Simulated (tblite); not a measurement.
C₅H₁₀S.
Bonds: C1–S2, S2–C3, C3–C4, C4–C5, C5–C6, C4–C6. Hydrogens: H7, H8, H9 on C1; H10, H11 on C3; H12 on C4; H13, H14 on C5; H15, H16 on C6.

Computed with GFN2-xTB (tblite), gas phase: nudged elastic band of 9 images (0 to 8), spring 0.2 eV/Å², climbing image at the end, force threshold 0.05 eV/Å. The top image wasn't refined or checked by frequencies; at this threshold it can lie a kcal/mol or more above the true saddle point of the method.

The band describes a rotation about C3–C4 (sp3 carbon bound to sulfur, three-membered-ring carbon), followed by the dihedral S2–C3–C4–C6, from the optimised start (98°) to a second optimised geometry at -141°.

Task: Give the energy profile along the converged band.

Result: 
| image | dihedral (°) | E (kJ/mol) | C3–C4 (Å) | S2···C6 (Å) | largest true force (eV/Å) |
| --- | --- | --- | --- | --- | --- |
| 0 | 98 | 0.00 | 1.503 | 3.73 | 0.01 |
| 1 | 113 | 1.90 | 1.507 | 3.88 | 0.04 |
| 2 | 128 | 5.31 | 1.511 | 4.01 | 0.03 |
| 3 | 143 | 8.01 | 1.513 | 4.10 | 0.03 |
| 4 | 158 | 8.57 | 1.511 | 4.17 | 0.04 |
| 5 | 174 | 7.06 | 1.507 | 4.20 | 0.05 |
| 6 | -171 | 4.59 | 1.503 | 4.19 | 0.05 |
| 7 | -156 | 2.50 | 1.501 | 4.15 | 0.04 |
| 8 | -141 | 1.32 | 1.502 | 4.09 | 0.01 |

Barriers of this band. The top is image 4 at 158°: 8.57 kJ/mol forward and 7.25 kJ/mol back; the end lies 1.32 kJ/mol above the start. The central bond is 0.008 Å longer at the top than at the start.

Task: What rate follows at 350 K for crossing this barrier forward?

Result: Taking the electronic barrier for the free energy of activation (no zero-point or entropy terms, transmission 1), rate = (kT/h)·exp(−ΔE/kT) ≈ 4 × 10^11 s⁻¹, whose inverse is 3 × 10^-12 s. An error of 1 kcal/mol in the barrier changes this by a factor of 4, and the method and the loose band can each miss by that much or more. The barrier is only 2.9 kT, where transition-state theory is rough.

Task: How would the two end points share their population at 350 K, from these energies alone?

Result: exp(−ΔE/kT) with ΔE = 0.014 eV gives 0.63 for the higher one (end) against 1 for the lower, without vibrational, rotational or degeneracy terms. GFN2-xTB can put conformers this close in the wrong order.

The cost below is that of the whole band run. The run took 2.1 s on an INTEL XEON PLATINUM 8581C at 2.10 GHz with one thread, no GPU, shared host with 80 logical CPUs at a one-minute load of 24, and the process peaked at 0.18 GiB of memory.

Hardware: one thread of Intel Xeon Platinum 8581C. The machine was shared with other jobs.
